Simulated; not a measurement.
**Tetragonal perovskite BaTiO₃: bulk modulus B0 by level of theory**

No measured value is used here.

```json
[
 {"level (code)": "LDA", "value (GPa)": "…", "cell (Å³/atom)": "12.26"},
 {"level (code)": "PBE", "value (GPa)": "84.2", "cell (Å³/atom)": "13.35"},
 {"level (code)": "PBE+SOC", "value (GPa)": "84.2", "cell (Å³/atom)": "13.35"},
 {"level (code)": "PBEsol", "value (GPa)": "125", "cell (Å³/atom)": "12.66"},
 {"level (code)": "PBEsol+SOC", "value (GPa)": "125", "cell (Å³/atom)": "12.66"},
 {"level (code)": "r²SCAN", "value (GPa)": "113", "cell (Å³/atom)": "12.98"},
 {"level (code)": "r²SCAN+SOC", "value (GPa)": "113", "cell (Å³/atom)": "12.98"}
]
```

### Question
Fill in the missing entries.

### Answer

- LDA, value (GPa): 152

Each level is taken at its own relaxed cell. Cutoffs differ between the levels. The program's density-functional and Hartree–Fock values are scalar-relativistic unless marked +SOC, with PAW data made under PBE.
